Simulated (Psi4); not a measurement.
# AlHF (SMILES [F][AlH]): UMP3/def2-TZVPP (Cholesky decomposition, density fitting for correlation)

What is the vertical doublet–quartet gap of AlHF at UMP3/def2-TZVPP (Cholesky decomposition, density fitting for correlation)? 

Program for the calculation: Psi4 1.11.

2 further runs of the same task are left out: 1 that didn't finish, 1 set aside as unsound or not needed.

**1. The system as given**

AlHF: 3 atoms, total charge 0, spin state doublet. As SMILES, `[F][AlH]`. Geometry: relaxed at PBE0-D4/def2-TZVP.

Bond lengths: F1–Al2 1.656 Å, Al2–H3 1.607 Å. Angles: F1–Al2–H3 115.5°.

**2. The energy at UMP3/def2-TZVPP (Cholesky decomposition, density fitting for correlation)**

Input file job.inp:

```
memory 1600 MB

molecule geom {
  0 2
  F      0.907100     0.893200     0.585600
  Al    -0.432500     0.318000    -0.199500
  H     -0.485400    -1.276100    -0.399300
  no_reorient
  no_com
}

set {
  basis       def2-TZVPP
  reference   uhf
  scf_type    cd
  freeze_core true
  mp_type     df
}

energy("mp3")
```

Started as:

```console
psi4 -i job.inp -o job.out -n 1
```

job.out:

```text
[...]
  Running in c1 symmetry.
[...]
  Nuclear repulsion =   43.396946493649196
[...]
  Multiplicity = 2
[...]
  Nalpha       = 12
  Nbeta        = 11
[...]
    Number of basis functions: 87
[...]
   @UHF iter   1:  -341.96845109533587   -8.18628e-01   4.62890e-03 ADIIS/DIIS
[...]
   @UHF iter  13:  -342.02772997140175   -4.14957e-12   5.27905e-09 DIIS
[...]
   @S^2 Observed:                7.573897394E-01
[...]
    Orbital Energies [Eh]
    ---------------------
    Alpha Occupied:
       1A    -58.509941     2A    -26.249924     3A     -4.923938
       4A     -3.239281     5A     -3.235750     6A     -3.233962
       7A     -1.537177     8A     -0.681719     9A     -0.625981
      10A     -0.617659    11A     -0.517264    12A     -0.326015
    Alpha Virtual:
      13A      0.027909    14A      0.100527    15A      0.146528
      16A      0.222482    17A      0.245661    18A      0.257363
      19A      0.292481    20A      0.295317    21A      0.314937
      22A      0.337834    23A      0.380590    24A      0.498154
      25A      0.568436    26A      0.743449    27A      0.805361
[...]
  @UHF Final Energy:  -342.02772997140175
   => Energetics <=
    Nuclear Repulsion Energy =             43.3969464936491960
    One-Electron Energy =                -563.8907359724772732
    Two-Electron Energy =                 178.4660595074262801
    Total Energy =                       -342.0277299714017545
  UHF NO Occupations:
  HONO-2 :   10  A 1.9998936
  HONO-1 :   11  A 1.9964726
[...]
 Multipole Moments:
 ------------------------------------------------------------------------------------
     Multipole            Electronic (a.u.)      Nuclear  (a.u.)        Total (a.u.)
 ------------------------------------------------------------------------------------
 L = 1.  Multiply by 2.5417464519 to convert [e a0] to [Debye]
 Dipole X            :         -4.4795560            3.8852769           -0.5942790
 Dipole Y            :        -20.6384521           20.5917787           -0.0466735
 Dipole Z            :         -4.6299418            4.3040402           -0.3259016
 Magnitude           :                                                    0.6793805
[...]
	DF-SCS-MP2 Total Energy (a.u.)     :  -342.33615731996946
	DF-SOS-MP2 Total Energy (a.u.)     :  -342.33442202839143
	DF-SCS(N)-MP2 Total Energy (a.u.)  :  -342.16145646946495
[...]
	DF-MP2 Total Energy (a.u.)         :  -342.33962790312552
[...]
	DF-MP3 Total Energy (a.u.)         :  -342.34300505329867
[...]
```

Wall time 7.5 s (1 thread of Intel Xeon Platinum 8175M at 2.50GHz (Skylake/Cascade Lake), shared host); peak memory 0.26 GiB.

**3. The quartet at the same level**

Input file alfh.py:

```python
import psi4

psi4.set_memory('1600 MB')
psi4.set_num_threads(1)
psi4.core.set_output_file('output.dat', False)

geom = psi4.geometry("""
0 4
F      1.71417057     1.68790337     1.10662362
Al    -0.81730655     0.60093291    -0.37700036
H     -0.91727306    -2.41147951    -0.75456764
units bohr
no_reorient
no_com
""")

options = {'basis': 'def2-TZVPP', 'reference': 'uhf', 'scf_type': 'cd', 'freeze_core': True, 'mp_type': 'df'}
psi4.set_options(options)

energy_value, wavefunction = psi4.energy("mp3", molecule=geom, return_wfn=True)
print(f'mp3 energy: {energy_value:.10f} Eh')
```

Started as:

```console
python alfh.py
```

output.dat:

```text
[...]
  Running in c1 symmetry.
[...]
  Nuclear repulsion =   43.396946504242770
[...]
  Multiplicity = 4
[...]
  Nalpha       = 13
  Nbeta        = 10
[...]
    Number of basis functions: 87
[...]
   @UHF iter   1:  -341.74077455711534   -5.90951e-01   4.97819e-03 ADIIS/DIIS
[...]
   @UHF iter  13:  -341.84101232306085   -9.89075e-12   5.11669e-09 DIIS
[...]
   @S^2 Observed:                3.750842003E+00
[...]
    Orbital Energies [Eh]
    ---------------------
    Alpha Occupied:
       1A    -58.528391     2A    -26.251570     3A     -4.945041
       4A     -3.260930     5A     -3.260134     6A     -3.255925
       7A     -1.541099     8A     -0.769949     9A     -0.670969
      10A     -0.631152    11A     -0.621343    12A     -0.371837
      13A     -0.248660
    Alpha Virtual:
      14A      0.076815    15A      0.108682    16A      0.179260
      17A      0.206256    18A      0.241598    19A      0.262157
      20A      0.275521    21A      0.281149    22A      0.309775
      23A      0.351087    24A      0.438735    25A      0.517670
[...]
  @UHF Final Energy:  -341.84101232306085
   => Energetics <=
    Nuclear Repulsion Energy =             43.3969465042427700
    One-Electron Energy =                -563.3089999579049163
    Two-Electron Energy =                 178.0710411306012588
    Total Energy =                       -341.8410123230608519
  UHF NO Occupations:
  HONO-2 :   11  A 1.0000000
  HONO-1 :   12  A 1.0000000
[...]
 Multipole Moments:
 ------------------------------------------------------------------------------------
     Multipole            Electronic (a.u.)      Nuclear  (a.u.)        Total (a.u.)
 ------------------------------------------------------------------------------------
 L = 1.  Multiply by 2.5417464519 to convert [e a0] to [Debye]
 Dipole X            :         -4.3396148            3.8852769           -0.4543379
 Dipole Y            :        -21.6345489           20.5917787           -1.0427702
 Dipole Z            :         -4.6613425            4.3040403           -0.3573022
 Magnitude           :                                                    1.1922490
[...]
	DF-SCS-MP2 Total Energy (a.u.)     :  -342.11522975442853
	DF-SOS-MP2 Total Energy (a.u.)     :  -342.10885149689483
	DF-SCS(N)-MP2 Total Energy (a.u.)  :  -341.98347343344204
[...]
	DF-MP2 Total Energy (a.u.)         :  -342.12798626949586
[...]
	DF-MP3 Total Energy (a.u.)         :  -342.12668887374110
[...]
```

On the terminal:

```text
mp3 energy: -342.1266888737 Eh
```

Run time: 7.8 s. Hardware: 1 thread of Intel Xeon Platinum 8175M at 2.50GHz (Skylake/Cascade Lake), shared host; peak memory 0.26 GiB.

**4. What came out**

At UMP3/def2-TZVPP (Cholesky decomposition, density fitting for correlation), 6 core orbitals frozen:

```
                                                           quantity          value
                                              doublet: total energy  -342.34301 Eh
doublet: HOMO energy (Hartree–Fock orbitals) (highest over α and β)       -8.87 eV
 doublet: LUMO energy (Hartree–Fock orbitals) (lowest over α and β)        0.74 eV
               doublet: correlation energy (6 core orbitals frozen)     -315.3 mEh
                         doublet: ⟨S²⟩ of the reference determinant          0.757
                                              quartet: total energy  -342.12669 Eh
quartet: HOMO energy (Hartree–Fock orbitals) (highest over α and β)       -6.77 eV
 quartet: LUMO energy (Hartree–Fock orbitals) (lowest over α and β)       -3.01 eV
               quartet: correlation energy (6 core orbitals frozen)     -285.7 mEh
                         quartet: ⟨S²⟩ of the reference determinant          3.751
                   vertical energy of the quartet above the doublet       5.886 eV
```

**Reading.** At this shape the quartet lies 5.89 eV (136 kcal/mol) above the doublet.
